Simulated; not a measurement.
Input:

```yaml
crystal:
  periodic: [false, false, false]
  atoms:
    - { symbol: Al, position_ang: [0.0, 0.0, 0.0] }
    - { symbol: H, position_ang: [1.0658, 0.0, 1.4006] }
    - { symbol: O, position_ang: [1.9504, 0.0, 0.3409] }
    - { symbol: Si, position_ang: [2.7963, -1.376, -0.1211] }
    - { symbol: H, position_ang: [1.8688, -2.3514, -0.6867] }
    - { symbol: H, position_ang: [3.7971, -1.0195, -1.1226] }
    - { symbol: H, position_ang: [3.4593, -1.9546, 1.0439] }
    - { symbol: H, position_ang: [-1.351, 0.0, -0.78] }
basis:
  gaussian: { orbitals: "6-31G*" }
hamiltonian:
  xc: b3lyp
relax:
  f_tol: 0.15
  max_steps: 25
  restrain:
    - { distance: [1, 2], at: 2.21, k: 30.0 }
    - { distance: [0, 1], at: 1.56, k: 30.0 }
    - { distance: [0, 2], at: 1.78, k: 30.0 }
```

Command:

```bash
$ dft run input.yaml --threads 1 --pin off --max-ram 2048MiB --backend cpu --events-out ev --progress --plain --runs-dir out
```

Hardware: 1 thread of Arm Neoverse V1 (shared host).

Task: Roughly how long does this run take, and how much memory?

Result: 26 s, with a peak of 0.13 GiB, for 9 ionic steps.
